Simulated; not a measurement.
A calculation on CaCO3 (R-3c, No. 167) returned lattice constant a 5.004 Å, lattice parameter c 17.145 Å.

Which level of theory produced these numbers?
(A) LDA
(B) HSE06
(C) r²SCAN-D4
(D) rVV10

B, HSE06

The others give: rVV10 5.041 Å, 16.899 Å; LDA 4.947 Å, 16.426 Å; r²SCAN-D4 4.994 Å, 16.883 Å.

Unless a cell is named, each level is at its own relaxed cell (HSE06 12.39, LDA 11.60, r²SCAN-D4 12.16, rVV10 12.40 Å³/atom).

Caveats: a distance lies near a switch of the dispersion term, which can move the cell (r²SCAN-D4). The program's density-functional and Hartree–Fock values are scalar-relativistic unless marked +SOC, with PAW data made under PBE.
